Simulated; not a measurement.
Input file:

```yaml
crystal:
  periodic: [false, false, false]
  atoms:
    - {symbol: Si, position_ang: [0.000000, 0.000000, 2.265730]}
    - {symbol: Mg, position_ang: [0.000000, 0.000000, -0.344865]}
    - {symbol: H, position_ang: [0.000000, 0.000000, -1.920865]}
basis:
  gaussian: {orbitals: 6-31G}
magnetization: {spin_polarized: true, initial_magnetization: 1}
correlation: {method: ccsdt_q, electrons: outside_noble_gas}
```

```sh
$ dft run in.yaml --threads 1 --pin off --events-out ev --progress --plain --max-ram 2393MiB
```

Output:

```
544 factors; integrals over basis functions are off by at most 1.9e-7 eV
mean field evaluation 1: about -13305.0916 eV, gradient 5.5e0 eV
mean field evaluation 2: about -13305.1249 eV, gradient 5.5e0 eV
mean field evaluation 4: about -13305.7286 eV, gradient 4.2e-1 eV
mean field evaluation 8: about -13305.7339 eV, gradient 4.2e-3 eV
mean field evaluation 16: about -13305.9193 eV, gradient 1.3e-1 eV
mean field evaluation 32: about -13305.7339 eV, gradient 5.3e-3 eV
mean field evaluation 64: about -13305.4861 eV, gradient 1.8e-2 eV
mean field evaluation 96: about -13305.5391 eV, gradient 4.3e-1 eV
mean field evaluation 128: about -13305.4743 eV, gradient 7.4e-1 eV
mean field evaluation 160: about -13305.4852 eV, gradient 1.1e-1 eV
...
mean field -13305.92051123 eV, -488.9835597109 hartree, gradient 1.7e-6 eV, S^2 1.396065; 20 other end points of the search recorded, 0 dependent functions left out
determinant -13305.92051123 eV, -488.9835597109 hartree, with singles and doubles -13307.51096124 eV, -489.0420076706 hartree
determinant -13305.56115044 eV, -488.9703534453 hartree, with singles and doubles -13307.33810499 eV, -489.0356553205 hartree
determinant -13305.48613905 eV, -488.9675968275 hartree, with singles and doubles -13307.42002837 eV, -489.0386659492 hartree
determinant -13304.56728513 eV, -488.9338295689 hartree, with singles and doubles -13306.31405322 eV, -488.9980221124 hartree
determinant -13303.16506357 eV, -488.8822988770 hartree, with singles and doubles -13304.94350143 eV, -488.9476552628 hartree
determinant -13305.92051123 eV, -488.9835597109 hartree, with singles and doubles -13307.59235764 eV, -489.0449989334 hartree
determinant -13305.56115044 eV, -488.9703534453 hartree, with singles and doubles -13307.42334116 eV, -489.0387876922 hartree
determinant -13305.48613905 eV, -488.9675968275 hartree, with singles and doubles -13307.51512605 eV, -489.0421607248 hartree
determinant -13305.73386370 eV, -488.9767005406 hartree, with singles and doubles -13307.45616894 eV, -489.0399940909 hartree
10 core orbitals not correlated: weight in the atoms' cores, before any rotation towards them, 1.000 or more for the frozen orbitals, at most 0.000 for the correlated occupied ones
reference -13305.92051123 eV, -488.9835597109 hartree; 4, 3 occupied and 14, 15 virtual orbitals, 544 factors
second order -1.02165698 eV of doubles, -0.00000000 eV of singles
...
perturbative correction -0.00284471 eV, -0.0001045413 hartree
the amplitudes ended above the screening CCSD energy; trying again from the screening CCSD amplitudes
...
cycle   3  -1.94865311 eV  change   -1.8e-8 eV  update   2.3e-7
cycle   4  -1.94865315 eV  change   -4.6e-8 eV  update   1.9e-7
cycle   5  -1.94865321 eV  change   -6.0e-8 eV  update   1.7e-7
cycle   6  -1.94865327 eV  change   -6.0e-8 eV  update   1.5e-7
cycle   7  -1.94865328 eV  change   -1.2e-8 eV  update   1.3e-7
cycle   8  -1.94865324 eV  change    4.3e-8 eV  update   1.1e-7
cycle   9  -1.94865315 eV  change    9.4e-8 eV  update   1.0e-7
cycle  10  -1.94865299 eV  change    1.5e-7 eV  update   8.4e-8
cycle  11  -1.94865284 eV  change    1.5e-7 eV  update   5.9e-8
cycle  12  -1.94865277 eV  change    7.0e-8 eV  update   3.5e-8
WARN: the amplitudes ended 0.093 eV above the screening CCSD of this reference; a lower solution may exist
Total energy: -13307.50179671 eV, -489.0416708802 hartree
```

The determinant's ⟨S²⟩ is 1.40 against 0.75 for a pure state. The T1 diagnostic is 0.162.

Ran on 1 thread of Arm Neoverse V1, shared host: 11 s wall, 0.15 GiB peak host memory.
